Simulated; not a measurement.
# NH3 (ammonia) at RPA@PBE0/def2-TZVPPD

What is the vertical singlet–triplet gap of NH3 (ammonia) at RPA@PBE0/def2-TZVPPD? 

The results are computed with an electronic-structure code.

29 further runs of the same task are left out: 29 set aside as unsound or not needed.

**1. The system as given**

NH3 has 4 atoms, charge 0, and is taken as a singlet. SMILES: `N`. Geometry: relaxed at PBE0-D4/def2-TZVP.

Bond lengths: N1–H2 1.013 Å, N1–H3 1.013 Å, N1–H4 1.013 Å. Angles: H2–N1–H3 107.1°, H2–N1–H4 107.1°, H3–N1–H4 107.1°.

**2. A single-point energy at RPA@PBE0/def2-TZVPPD**

File in.yaml:

```yaml
crystal:
  periodic: [false, false, false]
  atoms:
    - {symbol: N, position_ang: [-0.069910, 0.249470, 0.110930]}
    - {symbol: H, position_ang: [0.490470, -0.301820, 0.749180]}
    - {symbol: H, position_ang: [-0.887480, -0.301940, -0.118910]}
    - {symbol: H, position_ang: [0.466920, 0.354280, -0.741200]}
basis:
  gaussian: {orbitals: def2-TZVPPD.json}
hamiltonian: {xc: pbe0}
correlation: {method: rpa, frozen_orbitals: {H: 0, "N": 1}}
accuracy: high
```

The basis set def2-TZVPPD is read from a file made from the Basis Set Exchange's data (not shown).

Run with:

```console
$ dft run in.yaml --threads 1 --pin off --max-ram 3480MiB --events-out events.jsonl --progress --plain --runs-dir runs
```

Standard output:

```text
Warning: RAYON_NUM_THREADS=1 ignored (pool sized by the plan → 1); use --threads N
Functional definition: PBE0
  name "PBE0"
  parameter a = 0.25
  parameter kappa = 0.804
  parameter beta = 0.06672455060314922
  exchange = (1 - a)*pbe_x(kappa = kappa, mu = beta*pi^2/3) + a*exact_x
  correlation = pbe_c(beta = beta)
1413 factors; integrals over basis functions are off by at most 3.1e-9 eV
mean field evaluation 1: about -1532.5420 eV, gradient 5.4e1 eV
mean field evaluation 2: about -1532.5419 eV, gradient 5.4e1 eV
mean field evaluation 4: about -1537.8735 eV, gradient 4.2e0 eV
mean field evaluation 8: about -1537.9129 eV, gradient 7.6e-2 eV
mean field evaluation 16: about -1537.9129 eV, gradient 5.6e-8 eV
mean field -1537.91286294 eV, -56.5172552782 hartree, gradient 5.8e-8 eV, S^2 0.000000; 0 other end points of the search recorded, 0 dependent functions left out
1 core orbitals not correlated: weight in the atoms' cores, before any rotation towards them, 1.000 or more for the frozen orbitals, at most 0.000 for the correlated occupied ones
reference -1529.76865463 eV, -56.2179611431 hartree; 4, 4 occupied and 83, 83 virtual orbitals, 1413 factors
Total energy: -1539.47787819 eV, -56.5747685279 hartree
```

Run time: 4.8 s. Hardware: 1 thread of Arm Neoverse V1, shared host; peak memory 0.23 GiB.

**3. The triplet at the same level**

Edit in.yaml of step 2 so:

```diff
@@ -9,2 +9,3 @@
   gaussian: {orbitals: def2-TZVPPD.json}
+magnetization: {spin_polarized: true, initial_magnetization: 2}
 hamiltonian: {xc: pbe0}
```

The basis set def2-TZVPPD is read from a file made from the Basis Set Exchange's data (not shown).

Run with:

```console
$ dft run in.yaml --threads 1 --pin off --max-ram 3480MiB --events-out events.jsonl --progress --plain --runs-dir runs
```

Standard output, cut to the lines that bear on the results:

```text
Warning: RAYON_NUM_THREADS=1 ignored (pool sized by the plan → 1); use --threads N
[... 2 set-up lines as earlier in the session ...]
[...]
1413 factors; integrals over basis functions are off by at most 3.1e-9 eV
[...]
mean field -1531.65077430 eV, -56.2871277655 hartree, gradient 9.2e-8 eV, S^2 2.002360; 0 other end points of the search recorded, 0 dependent functions left out
1 core orbitals not correlated: weight in the atoms' cores, before any rotation towards them, 1.000 or more for the frozen orbitals, at most 0.000 for the correlated occupied ones
reference -1524.29050164 eV, -56.0166427340 hartree; 5, 3 occupied and 82, 84 virtual orbitals, 1413 factors
Total energy: -1533.15051130 eV, -56.3422420836 hartree
```

Wall time 5.7 s (1 thread of Arm Neoverse V1, shared host); peak memory 0.24 GiB.

**4. Summary of results**

At RPA@PBE0/def2-TZVPPD, 1 core orbital frozen:

| quantity | value |
| --- | --- |
| singlet: total energy | -56.57477 Eh |
| singlet: RPA correlation energy (valence) | -356.8 mEh |
| triplet: total energy | -56.34224 Eh |
| triplet: RPA correlation energy (valence) | -325.6 mEh |
| triplet: ⟨S²⟩ of the reference determinant | 2.002 |
| vertical energy of the triplet above the singlet | 6.327 eV |

**Reading.** At this shape the triplet lies 6.33 eV (146 kcal/mol) above the singlet.
